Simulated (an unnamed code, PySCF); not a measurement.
This PySCF input computes a CCSD(T)/cc-pVDZ energy:

```python
from pyscf import gto, scf, mp, cc as ccmod

mol = gto.M(
    atom='''
    C    -0.00019564    0.15550613    0.00202606
    O     0.17957592    1.34436533    0.02150869
    O    -1.24075127   -0.39145260   -0.00806867
    H    -1.87281039    0.34435362    0.00369323
    C     1.06723178   -0.89990501   -0.01278463
    H     2.04521103   -0.42828240   -0.01861809
    H     0.96507153   -1.53966993    0.86487500
    H     0.94971371   -1.53330981   -0.89291883
    ''',
    basis='cc-pvdz',
    charge=0,
    spin=0,
    verbose=4,
)

mf = scf.RHF(mol)
mf.conv_tol = 1e-10
mf.max_cycle = 100
mf.kernel()
mp2 = mp.MP2(mf, frozen=4).run()
cc = ccmod.CCSD(mf, frozen=4)
cc.max_cycle = 100
cc.kernel()
et = cc.ccsd_t()
print(f'E(CCSD(T)) = {cc.e_tot + et:.9f}')
```

Task: Write an input for the same energy in the unnamed code and say what it gives.

Result: 
Unnamed-code input:
```yaml
crystal:
  periodic: [false, false, false]
  atoms:
    - {symbol: C, position_ang: [-0.00019564, 0.15550613, 0.00202606]}
    - {symbol: O, position_ang: [0.17957592, 1.34436533, 0.02150869]}
    - {symbol: O, position_ang: [-1.24075127, -0.39145260, -0.00806867]}
    - {symbol: H, position_ang: [-1.87281039, 0.34435362, 0.00369323]}
    - {symbol: C, position_ang: [1.06723178, -0.89990501, -0.01278463]}
    - {symbol: H, position_ang: [2.04521103, -0.42828240, -0.01861809]}
    - {symbol: H, position_ang: [0.96507153, -1.53966993, 0.86487500]}
    - {symbol: H, position_ang: [0.94971371, -1.53330981, -0.89291883]}
basis:
  gaussian:
    orbitals: cc-pVDZ
magnetization: {spin_polarized: false}
correlation: {method: ccsd_t, electrons: outside_noble_gas}
```
It gives -228.51669 Eh, and PySCF -228.51669 Eh, a difference of 0.00 mEh.
